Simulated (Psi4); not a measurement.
# MP2.5/aug-cc-pwCVTZ (density fitting, density fitting for correlation) run of NO+ (nitrosonium)

What is the vertical singlet–triplet gap of NO+ (nitrosonium) at MP2.5/aug-cc-pwCVTZ (density fitting, density fitting for correlation)? 

The calculation is run with Psi4 1.11.

**1. The structure to begin with**

The species is NO+ (2 atoms), meant as a singlet with charge +1. As SMILES, `N#[O+]`. The bond length is the measured one.

Bond lengths: N1–O2 1.063 Å.

**2. A single-point energy at MP2.5/aug-cc-pwCVTZ (density fitting, density fitting for correlation)**

job.py reads:

```python
import psi4

psi4.set_memory('1600 MB')
psi4.set_num_threads(1)
psi4.set_output_file('no.out', False)

mol = psi4.geometry("""
1 1
N      0.000000     0.000000     0.000000
O      0.000000     0.000000     1.063220
symmetry c1
""")

options = {'reference': 'rhf', 'mp_type': 'df'}
psi4.set_options(options)

energy_value, wavefunction = psi4.energy("mp2.5/aug-cc-pwCVTZ", return_wfn=True)
print(f'mp2.5/aug-cc-pwCVTZ energy: {energy_value:.10f} Eh')
```

On the command line:

```console
python job.py
```

no.out:

```text
[...]
  Running in c1 symmetry.
[...]
  Nuclear repulsion =   27.871864522413048
[...]
  Multiplicity = 1
[...]
  Nalpha       = 7
  Nbeta        = 7
[...]
    Number of basis functions: 118
[...]
   @DF-RHF iter   1:  -128.90581706555434   -1.21488e-01   3.01784e-03 DIIS/ADIIS
[...]
   @DF-RHF iter   9:  -128.96720158484931   -4.20357e-11   2.87948e-09 DIIS
[...]
    Orbital Energies [Eh]
    ---------------------
    Doubly Occupied:
       1A    -21.207630     2A    -16.235393     3A     -2.152469
       4A     -1.349404     5A     -1.149173     6A     -1.149173
       7A     -1.139266
[...]
  @DF-RHF Final Energy:  -128.96720158484931
   => Energetics <=
    Nuclear Repulsion Energy =             27.8718645224130483
    One-Electron Energy =                -224.9131159808513587
    Two-Electron Energy =                  68.0740498735889901
    Total Energy =                       -128.9672015848493061
[...]
 Multipole Moments:
 ------------------------------------------------------------------------------------
     Multipole            Electronic (a.u.)      Nuclear  (a.u.)        Total (a.u.)
 ------------------------------------------------------------------------------------
 L = 1.  Multiply by 2.5417464519 to convert [e a0] to [Debye]
 Dipole X            :          0.0000000            0.0000000            0.0000000
 Dipole Y            :          0.0000000            0.0000000            0.0000000
 Dipole Z            :         -0.2578176            0.0040314           -0.2537863
 Magnitude           :                                                    0.2537863
[...]
	DF-MP2 Total Energy (a.u.)         :  -129.48399738164366
[...]
	DF-MP3 Total Energy (a.u.)         :  -129.46890933002399
[...]
```

The script printed:

```text
mp2.5/aug-cc-pwCVTZ energy: -129.4764533558 Eh
```

It took 2.4 s on 1 thread of INTEL XEON PLATINUM 8581C at 2.30GHz (Emerald Rapids), shared host; peak memory 0.29 GiB.

**3. The triplet, same level**

job.inp reads:

```
memory 1600 MB

molecule {
  1 3
  N      0.000000     0.000000     0.000000
  O      0.000000     0.000000     1.063220
  symmetry c1
}

set reference uhf
set mp_type df

energy_value, wavefunction = energy("mp2.5/aug-cc-pwCVTZ", return_wfn=True)
print_variables()
```

On the command line:

```console
psi4 -i job.inp -o job.out -n 1
```

job.out:

```text
[...]
  Running in c1 symmetry.
[...]
  Nuclear repulsion =   27.871864522413048
[...]
  Multiplicity = 3
[...]
  Nalpha       = 8
  Nbeta        = 6
[...]
    Number of basis functions: 118
[...]
   @DF-UHF iter   1:  -128.59831982558424    1.86009e-01   3.72232e-03 DIIS/ADIIS
[...]
   @DF-UHF iter  17:  -128.72475255906645   -3.51008e-11   3.39093e-09 DIIS
[...]
   @S^2 Observed:                2.231896737E+00
[...]
    Orbital Energies [Eh]
    ---------------------
    Alpha Occupied:
       1A    -21.133108     2A    -16.248101     3A     -2.125397
       4A     -1.463852     5A     -1.271620     6A     -1.210330
       7A     -1.136818     8A     -0.846770
    Alpha Virtual:
       9A     -0.275679    10A     -0.118494    11A     -0.083478
      12A     -0.077997    13A     -0.076646    14A     -0.005385
      15A      0.012608    16A      0.020799    17A      0.104307
      18A      0.150990    19A      0.151365    20A      0.218995
      21A      0.280081    22A      0.289335    23A      0.345624
      24A      0.347894    25A      0.351287    26A      0.403713
[...]
  @DF-UHF Final Energy:  -128.72475255906645
   => Energetics <=
    Nuclear Repulsion Energy =             27.8718645224130483
    One-Electron Energy =                -224.9885945089499160
    Two-Electron Energy =                  68.3919774274704366
    Total Energy =                       -128.7247525590664452
  UHF NO Occupations:
  HONO-2 :    6  A 1.8822514
  HONO-1 :    7  A 1.0000000
[...]
 Multipole Moments:
 ------------------------------------------------------------------------------------
     Multipole            Electronic (a.u.)      Nuclear  (a.u.)        Total (a.u.)
 ------------------------------------------------------------------------------------
 L = 1.  Multiply by 2.5417464519 to convert [e a0] to [Debye]
 Dipole X            :          0.0000000            0.0000000            0.0000000
 Dipole Y            :          0.0000000            0.0000000            0.0000000
 Dipole Z            :         -0.8566286            0.0040314           -0.8525972
 Magnitude           :                                                    0.8525972
[...]
	DF-SCS-MP2 Total Energy (a.u.)     :  -129.15074143036244
	DF-SOS-MP2 Total Energy (a.u.)     :  -129.14842850538500
	DF-SCS(N)-MP2 Total Energy (a.u.)  :  -128.90904241806768
[...]
	DF-MP2 Total Energy (a.u.)         :  -129.15536728031742
[...]
	DF-MP3 Total Energy (a.u.)         :  -129.16511320244376
[...]
```

It took 5.1 s on 1 thread of INTEL XEON PLATINUM 8581C at 2.30GHz (Emerald Rapids), shared host; peak memory 0.31 GiB.

**4. Summary of results**

At MP2.5/aug-cc-pwCVTZ (density fitting, density fitting for correlation):

| quantity | value |
| --- | --- |
| singlet: total energy | -129.47645 Eh |
| singlet: HOMO energy (Hartree–Fock orbitals) | -31.00 eV |
| singlet: LUMO energy (Hartree–Fock orbitals) | -7.60 eV |
| singlet: HOMO–LUMO gap (Hartree–Fock orbitals) | 23.40 eV |
| singlet: correlation energy | -509.3 mEh |
| triplet: total energy | -129.16024 Eh |
| triplet: HOMO energy (Hartree–Fock orbitals) (highest over α and β) | -23.04 eV |
| triplet: LUMO energy (Hartree–Fock orbitals) (lowest over α and β) | -13.10 eV |
| triplet: correlation energy | -435.5 mEh |
| triplet: ⟨S²⟩ of the reference determinant | 2.232 |
| vertical energy of the triplet above the singlet | 8.605 eV |

What this shows: At this shape the triplet lies 8.60 eV (198 kcal/mol) above the singlet. ⟨S²⟩ (triplet) is 2.23 where a pure triplet has 2.00: the reference is spin-contaminated.
